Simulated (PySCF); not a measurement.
## Electronic absorption of C5H7Cl

C₅H₇Cl.
Structure used (GFN2-xTB), in Å, numbered top down from 1:
```xyz
13
C5H7Cl angstrom
C      1.8137   -0.2341   -0.6338
C      1.2353    0.2419    0.4573
C     -0.2172    0.2641    0.7193
C     -1.1299   -0.8175    0.1878
C     -1.1820    0.5466   -0.4030
Cl    -2.5801    1.5605   -0.0850
H      1.2526   -0.6626   -1.4473
H      2.8820   -0.2151   -0.7574
H      1.8452    0.6619    1.2458
H     -0.4882    0.6744    1.6835
H     -1.9508   -1.1324    0.8130
H     -0.6942   -1.6090   -0.4029
H     -0.7908    0.7219   -1.3950
```

Theory: TDDFT PBE0/def2-SVPD, vertical, gas phase, core orbitals frozen in the response (PySCF).

Q: List the vertical singlet excitations with oscillator strengths and describe the spectrum.

A: 

```json
{"state": "S1", "E (eV)": "6.35", "E (kJ/mol)": "613", "λ (nm)": "195.3", "f": "0.256", "|μ| (D)": "3.26", "main configurations (H = HOMO, L = LUMO)": "H→L (80%)"}
{"state": "S2", "E (eV)": "6.54", "E (kJ/mol)": "631", "λ (nm)": "189.6", "f": "0.021", "|μ| (D)": "0.91", "main configurations (H = HOMO, L = LUMO)": "H→L+1 (85%)"}
{"state": "S3", "E (eV)": "6.77", "E (kJ/mol)": "653", "λ (nm)": "183.1", "f": "0.057", "|μ| (D)": "1.50", "main configurations (H = HOMO, L = LUMO)": "H-1→L (80%)"}
{"state": "S4", "E (eV)": "6.99", "E (kJ/mol)": "674", "λ (nm)": "177.5", "f": "0.035", "|μ| (D)": "1.16", "main configurations (H = HOMO, L = LUMO)": "H→L+2 (97%)"}
{"state": "S5", "E (eV)": "7.15", "E (kJ/mol)": "690", "λ (nm)": "173.5", "f": "0.014", "|μ| (D)": "0.71", "main configurations (H = HOMO, L = LUMO)": "H-1→L+1 (70%), H→L+3 (15%)"}
{"state": "S6", "E (eV)": "7.29", "E (kJ/mol)": "704", "λ (nm)": "170.0", "f": "0.0065", "|μ| (D)": "0.49", "main configurations (H = HOMO, L = LUMO)": "H→L+3 (71%), H-1→L+1 (12%)"}
```

Triplets, Tamm–Dancoff:

```
state  E (eV)  λ (nm)  main configurations (H = HOMO, L = LUMO)
   T1    4.11   302.0                                 H→L (84%)
   T2    6.02   205.9   H→L+1 (57%), H-1→L+1 (17%), H-1→L (12%)
```

The lowest singlet lies at 6.35 eV (195 nm, vacuum ultraviolet) and is strong; its leading configuration is HOMO→LUMO (80%). The lowest level is also the most intense of those listed (f = 0.256). Löwdin shares by element: HOMO carbon 62% or more, chlorine 13% (atoms not listed hold the other 25%); LUMO carbon 75% or more (atoms not listed hold the other 25%). Orbital energies (eV): HOMO-3 -9.91, HOMO-2 -8.75, HOMO-1 -8.08, HOMO -7.24, LUMO -0.22, LUMO+1 0.56, LUMO+2 0.90. The listed states span 0.94 eV, and the widest gap between neighbours is 0.23 eV (S2 to S3). Weighted by f, the mean energy of these states is 6.52 eV. The window holds the lowest 6 singlets.

One conformer stands for the species.

The TDDFT PBE0/def2-SVPD run behind this (13 atoms in its input) needed 18 s of wall time on one thread of Intel Xeon Platinum 8375C, with a peak memory of 0.75 GiB. The host was shared with other jobs, which can slow a run.
